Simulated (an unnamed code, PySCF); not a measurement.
Species: C₃H₇N, net charge 0, singlet state. SMILES: NC1CC1
Structure (B3LYP-D3(BJ)/def2-TZVP (unnamed code) minimum search):
```xyz
11

C     -0.8497    -0.8470     0.0764
C     -1.0015     0.6153    -0.2526
C      0.2265     0.1266     0.4582
N      1.4480     0.0820    -0.3035
H     -0.6250    -1.5170    -0.7419
H     -1.4652    -1.2665     0.8604
H     -1.7210     1.1983     0.3059
H     -0.8762     0.9048    -1.2868
H      0.2917     0.3716     1.5171
H      1.9213     0.9779    -0.2898
H      2.0862    -0.6120     0.0679
```


Wanted: enthalpy of formation at 298 K (from the atomisation energy, B3LYP-D3(BJ)/def2-TZVP harmonic zero-point and thermal terms from PySCF, and the atoms' enthalpies of formation in the G2/97 table; no spin-orbit terms, and no core term in the frozen-core levels), in kJ/mol. Valence correlation only, unless marked. UHF or UKS for open shells. Spin-orbit coupling is left out. Non-relativistic unless marked X2C. The coupled-cluster limit lacks core correlation, which all-electron functionals hold. CBS(X,Y): correlation extrapolated as X^-3; Hartree-Fock from the larger set. The bracket is a focal-point correction in the basis named.

```tsv
level	program	enthalpy of formation at 298 K (kJ/mol)
HF/STO-3G	unnamed code	683.4
HF/6-31G	unnamed code	1464.9
```

Question: Predict the RI-MP2/CBS(aug-cc-pVTZ,aug-cc-pVQZ)+[CCSD(T)-MP2]/aug-cc-pVTZ result (unnamed code).

Answer: 81.7 kJ/mol
